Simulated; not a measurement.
Input for the program: R-BHLYP/def2-TZVPPD on CH4O (SMILES CO) with ghost functions. Files ending in .json are basis or fitting sets from the Basis Set Exchange.

Input:
```yaml
crystal:
  periodic: [false, false, false]
  atoms:
    - {symbol: C, position_ang: [0.64970525, -0.25062812, 3.43851177]}
    - {symbol: O, position_ang: [-0.51654418, -0.06248173, 2.66025389]}
    - {symbol: H, position_ang: [1.15170985, -1.20006196, 3.21446242]}
    - {symbol: H, position_ang: [0.34595890, -0.26628099, 4.48563863]}
    - {symbol: H, position_ang: [1.37517157, 0.56155432, 3.30555240]}
    - {symbol: H, position_ang: [-0.26326084, -0.04800579, 1.72472947]}
basis:
  gaussian:
    orbitals: def2-TZVPPD.json
    ghost_atoms:
      - {symbol: O, position_ang: [0.14487543, -0.00836163, -0.15266882]}
      - {symbol: H, position_ang: [-0.32316554, -0.70630735, -0.62397733]}
      - {symbol: H, position_ang: [-0.14574739, 0.81884071, -0.55223325]}
hamiltonian:
  xc: {name: BHLYP}
scf: {lower_state_search: off}
```

Program output:

```
WARN dft: RAYON_NUM_THREADS=1 ignored (pool sized by the plan → 1); use --threads N
Functional definition: BHLYP
these checks for a lower state are left out or cut short: stability, starts, cluster_reference, orbital_swaps, neighbouring_geometries, increment
integrals: 0.09 GiB planned
958 factors; their error is unknown
mean field: 0.95 GiB planned
mean field evaluation 1: about -3145.3246 eV, gradient 4.2e1 eV
mean field evaluation 2: about -3144.9390 eV, gradient 4.6e1 eV
mean field evaluation 4: about -3148.5712 eV, gradient 1.4e0 eV
mean field evaluation 8: about -3148.5839 eV, gradient 4.3e-1 eV
mean field evaluation 16: about -3148.5841 eV, gradient 3.3e-6 eV
mean field -3148.58405694 eV, -115.7083299058 hartree, gradient 3.3e-6 eV, S^2 0.000000; 0 other end points of the search recorded, 0 dependent functions left out
reference -3148.58420018 eV, -115.7083351698 hartree; 9, 9 occupied and 210, 210 virtual orbitals, 958 factors
Total energy: -3148.58420018 eV, -115.7083351698 hartree
Checks for a lower state left out: stability, starts, cluster_reference, orbital_swaps, neighbouring_geometries, increment
```

The run converged.

Cost: roughly 4 core-seconds.
